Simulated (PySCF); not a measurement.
# C5H5N (pyridine) at 3 levels

Aim: a comparison of 3 runs (HF/3-21G, B2PLYP/cc-pVDZ, SCS-MP2/cc-pVDZ) of C5H5N (pyridine). The job is set up through a Python script.

Program for the calculation: PySCF 2.14.0.

### Step 1. The molecule

The species is C5H5N (11 atoms), typed as a singlet with charge 0. SMILES: `c1ccncc1`. The start is not the relaxed shape. At this shape the atoms don't form one bonded unit as the SMILES string has it.

Bond lengths: C1–C2 1.385 Å, C2–C3 1.387 Å, C3–N4 1.328 Å, N4–C5 1.328 Å, C1–C6 1.385 Å, C5–C6 1.387 Å, C1–H7 1.084 Å, C3–H9 1.087 Å, C5–H10 1.087 Å, C6–H11 1.083 Å. Some angles: C1–C2–C3 118.4°, C2–C1–C6 118.5°, C2–C3–N4 123.7°, C3–N4–C5 117.3°, N4–C5–C6 123.7°, C1–C6–C5 118.4°, C2–C1–H7 120.7°, C6–C1–H7 120.7°, C2–C3–H9 120.2°, N4–C3–H9 116.1°. A long contact: C2–H8 1.625 Å.

### Step 2. A single-point energy at HF/3-21G (run 1)

Input file calc.py:

```python
from pyscf import gto, scf

mol = gto.M(
    atom='''
C     -0.463924    -0.338448    -0.877746
C     -0.217634    -0.537648     0.470564
C      0.569026     0.387152     1.141814
N      1.102176     1.457622     0.563504
C      0.858246     1.636922    -0.729926
C      0.085846     0.773722    -1.493436
H     -1.073604    -1.037698    -1.438836
H     -0.829020    -1.819610     1.260330
H      0.780966     0.259482     2.200044
H      1.303716     2.518502    -1.183186
H     -0.077814     0.973222    -2.545666
''',
    basis='3-21g',
    verbose=3,
    max_memory=1860,
    spin=0,
)

mf = scf.RHF(mol)
mf.conv_tol = 1e-10
mf.kernel()
if not mf.converged:
    mf = mf.newton().run(mf.mo_coeff, mf.mo_occ)

e_tot = mf.e_tot
print('Final energy', e_tot)
```

Launch:

```console
$ OMP_NUM_THREADS=1 python calc.py
```

The program printed:

```text
converged SCF energy = -245.219918322999
Final energy -245.2199183229991
```

Run time: 0.72 s. Hardware: 1 thread of AMD EPYC 9R14 (Zen 4), shared host; peak memory 0.12 GiB.

### Step 3. A single-point energy at B2PLYP/cc-pVDZ (run 2)

Input file run.py:

```python
from pyscf import gto, dft, mp

mol = gto.M(
    atom='''
C   -0.463924  -0.338448  -0.877746
C   -0.217634  -0.537648   0.470564
C    0.569026   0.387152   1.141814
N    1.102176   1.457622   0.563504
C    0.858246   1.636922  -0.729926
C    0.085846   0.773722  -1.493436
H   -1.073604  -1.037698  -1.438836
H   -0.829020  -1.819610   1.260330
H    0.780966   0.259482   2.200044
H    1.303716   2.518502  -1.183186
H   -0.077814   0.973222  -2.545666
''',
    spin=0,
    basis='cc-pvdz',
    max_memory=1860,
    verbose=3,
    charge=0,
)

myscf = dft.RKS(mol, xc='0.53*HF + 0.47*B88, 0.73*LYP')
myscf.conv_tol = 1e-10
myscf.grids.level = 5
myscf.kernel()
if not myscf.converged:
    myscf = myscf.newton().run(myscf.mo_coeff, myscf.mo_occ)

pt = mp.MP2(myscf, frozen=6).run()
energy = myscf.e_tot + 0.27 * pt.e_corr
print('PT2 part  %.8f' % (0.27 * pt.e_corr))
print('E(%s) = %.9f' % ('B2PLYP', energy))
```

Launch:

```console
$ OMP_NUM_THREADS=1 python run.py
```

The program printed:

```text
converged SCF energy = -247.682319699468
E(RMP2) = -248.696849659912  E_corr = -1.01452996044428
E(SCS-RMP2) = -248.66513586092  E_corr = -0.982816161451915
PT2 part  -0.27392309
E(B2PLYP) = -247.956242789
```

It took 20 s on 1 thread of AMD EPYC 9R14 (Zen 4), shared host; peak memory 0.58 GiB.

### Step 4. A single-point energy at SCS-MP2/cc-pVDZ (run 3)

Input file input.py:

```python
from pyscf import gto, mp

system = gto.Mole()
system.atom = '''
C       -0.463924      -0.338448      -0.877746
C       -0.217634      -0.537648       0.470564
C        0.569026       0.387152       1.141814
N        1.102176       1.457622       0.563504
C        0.858246       1.636922      -0.729926
C        0.085846       0.773722      -1.493436
H       -1.073604      -1.037698      -1.438836
H       -0.829020      -1.819610       1.260330
H        0.780966       0.259482       2.200044
H        1.303716       2.518502      -1.183186
H       -0.077814       0.973222      -2.545666
'''
system.basis = 'cc-pvdz'
system.max_memory = 1860
system.spin = 0
system.verbose = 3
system.build()

mf = system.RHF()
mf.conv_tol = 1e-10
mf.kernel()
if not mf.converged:
    mf = mf.newton().run(mf.mo_coeff, mf.mo_occ)

pt = mp.MP2(mf, frozen=6).run()
etot = mf.e_tot + 1.2 * pt.e_corr_os + pt.e_corr_ss / 3
print('Final energy', etot)
```

Launch:

```console
$ OMP_NUM_THREADS=1 python input.py
```

The program printed:

```text
converged SCF energy = -246.626322692231
E(RMP2) = -247.443818706443  E_corr = -0.817496014212275
E(SCS-RMP2) = -247.419282006741  E_corr = -0.792959314510681
Final energy -247.4192820067412
```

Run time: 3 s. Hardware: 1 thread of AMD EPYC 9R14 (Zen 4), shared host; peak memory 0.33 GiB.

### Step 5. All runs side by side

```csv
run,level,frozen core orbitals,integration grid,energy (Eh),dipole moment (D) of the reference,HOMO energy (eV),LUMO energy (eV),wall time
1,HF/3-21G,–,–,-245.219918,2.29,-9.79,3.38,0.72 s
2,B2PLYP/cc-pVDZ,6,5,-247.956243,1.93,-8.33,0.79,20 s
3,SCS-MP2/cc-pVDZ,6,–,-247.419282,2.00,-9.59,3.11,3 s
```

### Step 6. Results

```
                                          quantity          value
                               run 3: total energy  -247.41928 Eh
       run 3: dipole moment (Hartree–Fock density)         2.00 D
        run 3: HOMO energy (Hartree–Fock orbitals)       -9.59 eV
        run 3: LUMO energy (Hartree–Fock orbitals)        3.11 eV
      run 3: HOMO–LUMO gap (Hartree–Fock orbitals)       12.70 eV
run 3: correlation energy (6 core orbitals frozen)     -793.0 mEh
```

In words: All runs together took 24 s, the longest 20 s.
